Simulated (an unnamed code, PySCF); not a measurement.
Complex: C2H2 (SMILES C#C) (first 4 atoms) with C2H2 (SMILES C#C); geometry from B3LYP-D3(BJ)/def2-TZVP.
(charge 0, multiplicity 1):
| atom | x (Å) | y (Å) | z (Å) |
|---|---|---|---|
| C | 0.0274 | -0.0638 | -1.1616 |
| C | -0.0176 | 0.0086 | 0.0329 |
| H | 0.0669 | -0.1278 | -2.2216 |
| H | -0.0559 | 0.0714 | 1.0955 |
| C | -0.3576 | 0.5095 | 3.8043 |
| C | 0.3464 | -0.4551 | 3.7201 |
| H | -0.9822 | 1.3662 | 3.8830 |
| H | 0.9710 | -1.3121 | 3.6451 |

Monomers are frozen at their geometry in the pair; levels with a basis set take the counterpoise correction.

Correlated levels freeze the cores. CBS(a, b) extrapolates the correlation energy as X⁻³ and adds the Hartree–Fock energy of set b.

Codes used: unnamed code (Gaussian basis) for Hartree–Fock, density functionals and correlated methods; PySCF for the dispersion terms.

The comparison value is -6.2 kJ/mol (MP2/CBS(aug-cc-pVTZ, aug-cc-pVQZ) + ΔCCSD(T)/aug-cc-pVDZ). It is a level with limits of its own, not the exact answer.

Q: Order these levels by how close they come to the comparison value for the interaction energy, closest first: BLYP-D3(BJ)/def2-TZVPPD, BHLYP-D4/def2-TZVPPD, PBE0/def2-TZVPPD. Give each level's value less the comparison value.

A: BLYP-D3(BJ)/def2-TZVPPD (0.0 kJ/mol), BHLYP-D4/def2-TZVPPD (-0.7 kJ/mol), PBE0/def2-TZVPPD (1.3 kJ/mol)

The unnamed code is an electronic-structure program.
